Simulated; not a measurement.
Input file for the program: R-PBE/def2-TZVPPD on CH5N (SMILES CN) with ghost functions, monomers drawn apart or pushed together. Files ending in .json are basis or fitting sets from the Basis Set Exchange.

Input:
```yaml
crystal:
  periodic: [false, false, false]
  atoms:
    - {symbol: C, position_ang: [-0.58360130, 0.44119041, 3.76858566]}
    - {symbol: N, position_ang: [0.59830103, -0.37719952, 3.51310787]}
    - {symbol: H, position_ang: [-0.72584787, 0.55025932, 4.84517503]}
    - {symbol: H, position_ang: [-1.46434247, -0.06785855, 3.37422847]}
    - {symbol: H, position_ang: [-0.55734821, 1.45112572, 3.33244941]}
    - {symbol: H, position_ang: [1.43298186, 0.07658394, 3.86380152]}
    - {symbol: H, position_ang: [0.72470076, -0.50948408, 2.51677753]}
basis:
  gaussian:
    orbitals: def2-TZVPPD.json
    ghost_atoms:
      - {symbol: C, position_ang: [0.25606074, -0.65223593, 0.03552309]}
      - {symbol: C, position_ang: [-0.09763162, 0.42388681, 0.42229838]}
      - {symbol: H, position_ang: [0.56814363, -1.60838417, -0.30810510]}
      - {symbol: H, position_ang: [-0.41640434, 1.37658497, 0.76902826]}
hamiltonian:
  xc: {name: PBE}
scf: {lower_state_search: off}
```

The head of its log:

```
WARN dft: RAYON_NUM_THREADS=1 ignored (pool sized by the plan → 1); use --threads N
Functional definition: PBE
these checks for a lower state are left out or cut short: stability, starts, cluster_reference, orbital_swaps, neighbouring_geometries, increment
integrals: 0.14 GiB planned
1064 factors; their error is unknown
mean field: 1.30 GiB planned
mean field evaluation 1: about -2595.8041 eV, gradient 6.9e1 eV
mean field evaluation 2: about -2546.7204 eV, gradient 1.4e2 eV
```

Q: Predict the final total energy.

A: -95.7688 hartree.
